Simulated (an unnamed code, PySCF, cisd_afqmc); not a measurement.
System: C2H4O2, charge 0, singlet. C2H4O2 (SMILES CC(=O)O).
B3LYP-D3(BJ)/def2-TZVP minimum from the unnamed code:
```
C
O 1 1.2025
O 1 1.3558 2 122.39
H 3 0.9701 1 106.86 2 -0.03
C 1 1.5012 2 126.08 3 -179.94
H 5 1.0858 1 109.58 2 -0.86
H 5 1.0907 6 110.18 1 120.98
H 5 1.0909 6 110.09 7 118.23
```

Atomisation energy term by term, kcal/mol (programs: unnamed code, cisd_afqmc). UHF or UKS for unpaired electrons; spin-orbit terms are left out. Correlated methods leave the cores frozen. Rows without X2C or -DK are non-relativistic. The Monte Carlo rows (phaseless AFQMC, CISD trial, step 0.005/hartree) carry one-sigma bars that omit the constraint's bias. Outlying blocks are dropped, and bars are widened where a walk drifts. Over all cases where full CI ran beside it in this data, AFQMC minus full CI had a median of +0.1 mEh and passed +0.4 mEh in a tenth of the cases. CBS(X,Y): correlation extrapolated as X^-3, Hartree-Fock from the larger set. A bracket is a step between two methods taken in the basis named. '+ core + X2C': CCSD(T) terms for core correlation (cc-pwCVTZ) and scalar relativity (cc-pVTZ-DK). Where a partner has so few electrons that a lower coupled-cluster level is exact, that level stands in.

| term | basis | kcal/mol |
|---|---|---|
| Hartree-Fock | cc-pVQZ | 563.94 |
| CCSD correlation | CBS(cc-pVTZ,cc-pVQZ) | 221.21 |
| (T) | CBS(cc-pVTZ,cc-pVQZ) | 16.45 |
| CCSDT(Q) - CCSD(T) | cc-pVDZ | 0.93 |
| core correlation | cc-pwCVTZ | 2.92 |
| scalar relativity | X2C, cc-pVTZ-DK | -0.79 |
| minus zero-point energy | Hessian by PySCF at B3LYP-D3(BJ)/def2-TZVP | -38.63 |
| sum: D0 |  | 766.0 |

The step beyond CCSD(T) by other levels: AFQMC/CISD in cc-pVTZ 0.45 ± 0.26 kcal/mol.
